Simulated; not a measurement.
Input file:

```yaml
crystal:
  periodic: [false, false, false]
  atoms:
    - {symbol: B, position_ang: [0.000000, -0.449484, 1.928752]}
    - {symbol: C, position_ang: [0.000000, 0.465571, 0.769072]}
    - {symbol: Cl, position_ang: [0.000000, -0.064811, -0.871300]}
    - {symbol: H, position_ang: [0.000000, 1.552953, 0.795047]}
basis:
  gaussian: {orbitals: cc-pVDZ}
magnetization: {spin_polarized: false, initial_magnetization: 3}
correlation: {method: bccd, electrons: outside_noble_gas}
accuracy: high
```

```sh
$ dft run in.yaml --threads 1 --pin off --events-out ev --progress --plain --max-ram 2393MiB
```

**Question.** Roughly how long does this take on 1 thread of Intel Xeon Platinum 8488C, shared host, and how much host memory?

**Answer.** 6 s wall and 0.28 GiB.

```
1129 factors; integrals over basis functions are off by at most 4.0e-9 eV
mean field evaluation 1: about -14214.7388 eV, gradient 1.2e1 eV
mean field evaluation 2: about -14214.8339 eV, gradient 1.2e1 eV
mean field evaluation 4: about -14217.1648 eV, gradient 3.0e0 eV
mean field evaluation 8: about -14217.2422 eV, gradient 3.1e-1 eV
mean field evaluation 16: about -14217.2430 eV, gradient 3.3e-7 eV
mean field evaluation 32: about -14215.5537 eV, gradient 1.1e0 eV
mean field evaluation 64: about -14215.5673 eV, gradient 1.5e-1 eV
mean field evaluation 96: about -14211.2321 eV, gradient 6.6e-1 eV
mean field -14217.24302579 eV, -522.4740444043 hartree, gradient 1.9e-8 eV, S^2 3.750000; 1 other end points of the search recorded, 0 dependent functions left out
determinant -14217.24302579 eV, -522.4740444043 hartree, with singles and doubles -14225.91275827 eV, -522.7926511964 hartree
determinant -14215.56755049 eV, -522.4124718227 hartree, with singles and doubles -14224.03556439 eV, -522.7236655937 hartree
7 core orbitals not correlated: weight in the atoms' cores, before any rotation towards them, 1.000 or more for the frozen orbitals, at most 0.000 for the correlated occupied ones
reference -14217.24302579 eV, -522.4740444043 hartree; 9, 6 occupied and 35, 38 virtual orbitals, 1129 factors
second order -7.74154631 eV of doubles, -0.05225586 eV of singles
cycle   1  -8.65268895 eV  change    1.7e-2 eV  update   1.1e-2
cycle   2  -8.65292884 eV  change   -2.4e-4 eV  update   3.1e-3
cycle   3  -8.65182361 eV  change    1.1e-3 eV  update   2.0e-3
cycle   4  -8.65029033 eV  change    1.5e-3 eV  update   1.1e-3
cycle   5  -8.65090713 eV  change   -6.2e-4 eV  update   5.0e-4
cycle   6  -8.65089079 eV  change    1.6e-5 eV  update   1.9e-4
cycle   7  -8.65086304 eV  change    2.8e-5 eV  update   5.5e-5
cycle   8  -8.65086564 eV  change   -2.6e-6 eV  update   2.1e-5
cycle   9  -8.65086341 eV  change    2.2e-6 eV  update   9.4e-6
cycle  10  -8.65086120 eV  change    2.2e-6 eV  update   4.2e-6
cycle  11  -8.65086137 eV  change   -1.7e-7 eV  update   1.9e-6
cycle  12  -8.65086051 eV  change    8.6e-7 eV  update   7.8e-7
cycle  13  -8.65086044 eV  change    7.3e-8 eV  update   2.8e-7
cycle  14  -8.65086042 eV  change    1.6e-8 eV  update   1.1e-7
cycle  15  -8.65086041 eV  change    7.9e-9 eV  update   5.6e-8
cycle  16  -8.65086042 eV  change   -9.9e-9 eV  update   2.8e-8
cycle  17  -8.65086030 eV  change    1.2e-7 eV  update   8.8e-8
cycle  18  -8.65086030 eV  change    6.2e-9 eV  update   2.5e-8
cycle  19  -8.65086030 eV  change  -7.0e-10 eV  update   8.0e-9
cycle  20  -8.65086030 eV  change   -1.1e-9 eV  update   3.2e-9
cycle  21  -8.65086030 eV  change  -4.4e-10 eV  update   1.3e-9
Total energy: -14225.89388609 eV, -522.7919576565 hartree
```
